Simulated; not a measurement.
Input file:

```yaml
crystal:
  periodic: [false, false, false]
  atoms:
    - {symbol: N, position_ang: [0.000000, 0.000000, 1.715500]}
    - {symbol: Ge, position_ang: [0.000000, 0.000000, 0.000000]}
    - {symbol: N, position_ang: [0.000000, 0.000000, -1.715500]}
basis:
  gaussian: {orbitals: cc-pVDZ}
total_charge: 1
magnetization: {spin_polarized: false, initial_magnetization: 3}
correlation: {method: sc_nevpt2, electrons: outside_noble_gas, active_space: {window: {electrons: 3, orbitals: 4}}}
```

```sh
$ dft run in.yaml --threads 1 --pin off --events-out ev --progress --plain --max-ram 2393MiB
```

Output:

```
601 factors; integrals over basis functions are off by at most 4.6e-4 eV
mean field evaluation 1: about -59417.8687 eV, gradient 2.8e1 eV
mean field evaluation 2: about -59417.8770 eV, gradient 2.8e1 eV
mean field evaluation 4: about -59420.2956 eV, gradient 3.0e0 eV
mean field evaluation 8: about -59420.3767 eV, gradient 3.2e-1 eV
mean field evaluation 16: about -59421.1474 eV, gradient 4.4e-1 eV
mean field evaluation 32: about -59420.3576 eV, gradient 2.1e0 eV
mean field evaluation 64: about -59419.3310 eV, gradient 6.7e-1 eV
mean field evaluation 96: about -59420.3771 eV, gradient 1.2e-2 eV
mean field -59421.14915163 eV, -2183.6869542209 hartree, gradient 1.8e-6 eV, S^2 3.750000; 9 other end points of the search recorded, 0 dependent functions left out
reference -59420.37710743 eV, -2183.6585821200 hartree; 24, 21 occupied and 31, 34 virtual orbitals, 601 factors
state -59421.14915163 eV, -2183.6869542209 hartree
state -59421.14915163 eV, -2183.6869542209 hartree; corrected -59429.73695728 eV, -2184.0025502577 hartree
WARN: 1 active orbitals are nearly empty or full. The corrections depend on them more than the energy does, and are more stable in an active space without them
Total energy: -59429.73695728 eV, -2184.0025502577 hartree
```

Natural occupations: 1.0000 1.0000 1.0000 0.0000.

Ran on 1 thread of Arm Neoverse V1, shared host: 8.5 s wall, 0.12 GiB peak host memory.
